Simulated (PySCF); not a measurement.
## HOMO energy and vertical ionisation energy

PBE0-D3(BJ)/ma-def2-TZVP single points (PySCF) on relaxed neutral molecules. The ionisation energy is the difference of two SCF energies at the neutral's structure.

```json
{"molecule": "`C1=CCC=C1` (C5H6)", "−ε(HOMO) / eV": "6.33", "vertical ionisation energy / eV": "8.38"}
{"molecule": "1,3-butadiene, `C=CC=C` (C4H6)", "−ε(HOMO) / eV": "6.81", "vertical ionisation energy / eV": "8.84"}
{"molecule": "propylene, `C=CC` (C3H6)", "−ε(HOMO) / eV": "7.35", "vertical ionisation energy / eV": "9.67"}
{"molecule": "pentane, `CCCCC` (C5H12)", "−ε(HOMO) / eV": "8.87", "vertical ionisation energy / eV": "10.83"}
{"molecule": "`CCCC` (C4H10)", "−ε(HOMO) / eV": "8.93", "vertical ionisation energy / eV": "?"}
{"molecule": "isobutane, `CC(C)C` (C4H10)", "−ε(HOMO) / eV": "8.95", "vertical ionisation energy / eV": "11.13"}
{"molecule": "ethane, `CC` (C2H6)", "−ε(HOMO) / eV": "9.53", "vertical ionisation energy / eV": "12.13"}
```

**Question.** Fit a straight line to the complete rows and predict the ionisation energy of `CCCC` (C4H10).

**Answer.** IE = 1.490 + 1.088·(−ε) (6 points, rms 0.19 eV, correlation 0.990). At 8.93 this gives 11.21 eV; the calculation itself gave 11.08 eV, so the fit is off by 0.13.

(n-butane) Hardware: 1 thread of Arm Neoverse V2, shared with other jobs. Command: `OMP_NUM_THREADS=1 python redox_run.py task.json out`. Structures, frequencies and single points: 9.7 min.
